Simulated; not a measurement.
Born–Oppenheimer molecular dynamics of C$_{2}$H$_{2}$N$_{2}$ (6 atoms, charge 0, multiplicity 1). It starts from a relaxed structure.

The calculation used RKS PBE0-D4/def2-SVP.

* ensemble: NVT, Langevin thermostat
* time step: 1 fs
* steps asked: 250
* set temperature: 200 K
* friction: 0.005 /fs
* seed: 155263

First frame:

```xyz
6
Properties=species:S:1:pos:R:3
C -0.383 0.841 -0.195
N -0.538 -0.422 -0.190
C 0.431 -1.244 0.211
N 1.205 -2.048 0.539
H 0.544 1.345 0.124
H -1.218 1.465 -0.537
```

Task: What does the run give?

Result: The run went to its last step.

| Property | Result |
| --- | --- |
| steps done | 250 |
| time covered | 250 fs |
| mean temperature over the second half | 157 K |
| spread of the potential energy over the second half | 4.2 meV per atom |
| mean potential energy of the second half above the start | 15.4 meV per atom |

The mean temperature of the second half is 22 % below the set value. A run of 0.25 ps of so small a system gives no equilibrium averages.

Task: What happens to the structure?

Result: The same pairs are bonded in the first frame and the last. Pairs count as bonded within 1.25 times the sum of covalent radii (0.12 Å more for H–H). This is one draw of velocities; another would differ in detail.

Task: How do temperature and energy run in time?

Result: 
```tsv
time (fs)	T (K)	potential energy less start (eV)
0.0	167	0.000
8.0	106	0.035
16.0	120	0.021
24.0	93	0.034
32.0	97	0.025
40.0	79	0.037
48.0	79	0.044
56.0	91	0.037
64.0	87	0.030
72.0	82	0.045
80.0	90	0.063
88.0	133	0.033
96.0	106	0.076
104.0	144	0.074
112.0	206	0.056
120.0	204	0.050
128.0	167	0.086
136.0	214	0.088
144.0	192	0.099
152.0	198	0.090
160.0	116	0.145
168.0	209	0.072
176.0	127	0.095
184.0	103	0.105
192.0	145	0.080
200.0	162	0.060
208.0	132	0.080
216.0	157	0.071
224.0	171	0.099
232.0	134	0.131
240.0	152	0.085
248.0	164	0.075
```

Time of the run: 8 min on 1 thread of Intel(R) Xeon(R) Processor @ 2.70GHz, with other jobs on the host, peak memory 0.12 GiB.
